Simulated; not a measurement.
Reaction (hydrogenolysis of a C–N bond): `N=C=C(N)O` + H₂ → `N=C=CO` + NH₃

Calculated with an electronic-structure code (gas phase, PBE0-D4/def2-TZVP geometries, no zero-point term in ΔE). CBS: MP2 limit from def2 TZ/QZ plus the TZ coupled-cluster correction, frozen cores. This one scheme is used for every species. Functionals use def2-TZVPP. B3LYP here is the variant with VWN-RPA as its local correlation; programs differ in this. One conformer a species, not always the lowest.

CCSD(T)/CBS gives -79.1 kJ/mol.

(1) Another level gave -74.5 kJ/mol. Which?
A. PBE-D4/def2-TZVPP
B. r2SCAN-D4/def2-TZVPP
C. revPBE/def2-TZVPP
D. B3LYP/def2-TZVPP

Largest T1 diagnostic among the species: 0.014.

Results:

(1) C. revPBE -74.5, B3LYP -80.4, PBE-D4 -65.7, r2SCAN-D4 -69.7 kJ/mol.

The D4 term adds +6.7 kJ/mol with B3LYP and +3.6 kJ/mol with PBE0; it sums over pairs of atoms, weighted by their polarisabilities, and B3LYP, whose exchange is more repulsive, gets the larger term. In def2-TZVPP, CCSD(T) changes the Hartree–Fock value by +16.6 kJ/mol (the triples alone add +4.6 kJ/mol) and MP2 changes it by +19.2 kJ/mol. From PBE to PBE0 (25 % exact exchange), in def2-TZVPP and without D4, ΔE moves by −5.6 kJ/mol.

CCSD(T)/CBS has its own doubt, a few kJ/mol and more with outer-core shells, so smaller differences from it don't rank the levels.

Wall-clock times of runs on species here (2 to 9 atoms): PBE0-D4/def2-TZVPP single point (4 runs), 0.05 to 2.7 s each; PBE0-D4/def2-TZVP vibrational analysis (4 runs), 0.15 s to 1.8 min each. They ran on 2 threads of various AMD EPYC and Arm Neoverse processors (where recorded). Some hosts were shared, so the times are rough. The program was a development build.
